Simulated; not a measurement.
Program: an electronic-structure code.

Input file:

```yaml
crystal:
  periodic: [false, false, false]
  atoms:
    - { symbol: Al, position_ang: [0.496345, 0.061303, -0.155305] }
    - { symbol: C, position_ang: [0.920184, -0.022265, 1.749833] }
    - { symbol: H, position_ang: [0.042147, -0.141937, 2.386664] }
    - { symbol: H, position_ang: [1.599862, -0.849477, 1.973966] }
    - { symbol: H, position_ang: [1.439774, 0.881217, 2.082853] }
    - { symbol: H, position_ang: [1.685967, 0.191062, -1.197264] }
    - { symbol: C, position_ang: [-1.353674, -0.015518, -0.775272] }
    - { symbol: H, position_ang: [-1.833195, -0.953369, -0.479573] }
    - { symbol: H, position_ang: [-1.958896, 0.778121, -0.327662] }
    - { symbol: H, position_ang: [-1.454414, 0.070863, -1.85794] }
basis:
  gaussian: { orbitals: def2-mTZVP }
hamiltonian:
  xc: cam_b3lyp
neb:
  order_check: false
  images: 7
  f_tol: 0.05
  max_iterations: 8
  max_displacement: 0.02
  optimiser: fire
  final_atoms:
    - { symbol: Al, position_ang: [-0.06996601, 1.0791472, -1.85758314] }
    - { symbol: C, position_ang: [1.41189918, -0.20111047, 1.76505202] }
    - { symbol: H, position_ang: [0.36880328, -0.47169992, 1.6132742] }
    - { symbol: H, position_ang: [1.76533827, -0.63522436, 2.6982608] }
    - { symbol: H, position_ang: [1.50572643, 0.88187881, 1.81329453] }
    - { symbol: H, position_ang: [2.01396481, -0.58118193, 0.94144051] }
    - { symbol: C, position_ang: [-1.61123847, 0.13050261, -1.02323769] }
    - { symbol: H, position_ang: [-1.36366416, -0.90081762, -0.74443252] }
    - { symbol: H, position_ang: [-1.96145591, 0.62573664, -0.10901199] }
    - { symbol: H, position_ang: [3.52469257, 6.07276903, 4.30324329] }
  initial_path: idpp
```

Launched with:

```bash
$ dft run input.yaml --threads 2 --pin off --max-ram 3072MiB --backend cpu --events-out ev --progress --plain --runs-dir out
```

**Question.** What happens when this is run, and what is wrong with the input?

**Answer.** One atom of the last end point was typed 6 Å (or 6 cell lengths) along each axis away from where it belongs. The program accepted the input, but its numbers aren't properties of this system. It did not converge within its limit.

```
NEB end point (image 0): max|allowed force component| = 2.620e-2 eV/Å (the criterion of neb.relax_end_points is 1.000e-2)
WARN: NEB end point (image 8): max|allowed force component| = 9.726e-1 eV/Å (the criterion of neb.relax_end_points is 1.000e-2). That is over neb.f_tol: it is no minimum, so the barrier can be far off. Relax it first
NEB iter   1: max|band force component| = 4.070e0 eV/Å  barrier→ = 12.9212 eV  barrier← = 4.1307 eV  Δτ_max = 0.0200 Å  (434 SCF iters)
NEB iter   2: max|band force component| = 4.096e0 eV/Å  barrier→ = 12.8353 eV  barrier← = 4.0448 eV  Δτ_max = 0.0200 Å  (238 SCF iters)
NEB iter   3: max|band force component| = 4.110e0 eV/Å  barrier→ = 12.7571 eV  barrier← = 3.9665 eV  Δτ_max = 0.0200 Å  (233 SCF iters)
NEB iter   4: max|band force component| = 4.108e0 eV/Å  barrier→ = 12.6815 eV  barrier← = 3.8910 eV  Δτ_max = 0.0200 Å  (230 SCF iters)
NEB iter   5: max|band force component| = 4.088e0 eV/Å  barrier→ = 12.6077 eV  barrier← = 3.8172 eV  Δτ_max = 0.0200 Å  (228 SCF iters)
NEB iter   6: max|band force component| = 4.048e0 eV/Å  barrier→ = 12.5340 eV  barrier← = 3.7435 eV  Δτ_max = 0.0200 Å  (229 SCF iters)
NEB iter   7: max|band force component| = 4.095e0 eV/Å  barrier→ = 12.4592 eV  barrier← = 3.6687 eV  Δτ_max = 0.0200 Å  (229 SCF iters)
NEB iter   8: max|band force component| = 4.141e0 eV/Å  barrier→ = 12.3824 eV  barrier← = 3.5919 eV  Δτ_max = 0.0200 Å  (222 SCF iters)
Error: NEB band did not converge after 8 iterations: max|band force component| = 4.14e0 eV/Å (threshold 5.0e-2); raise `neb.max_iterations` in a new run, which can start from the last band evaluated (`neb.initial_path`, with `crystal.atoms` and `neb.final_atoms` set to its first and last images), …
```

The CAM-B3LYP/def2-mTZVP path search behind this (10 atoms in its input) lasted 41 s of wall time on 2 threads of AMD EPYC 9R45 (Zen 5), with a peak memory of 0.18 GiB. The host was shared, and the program was a development build.
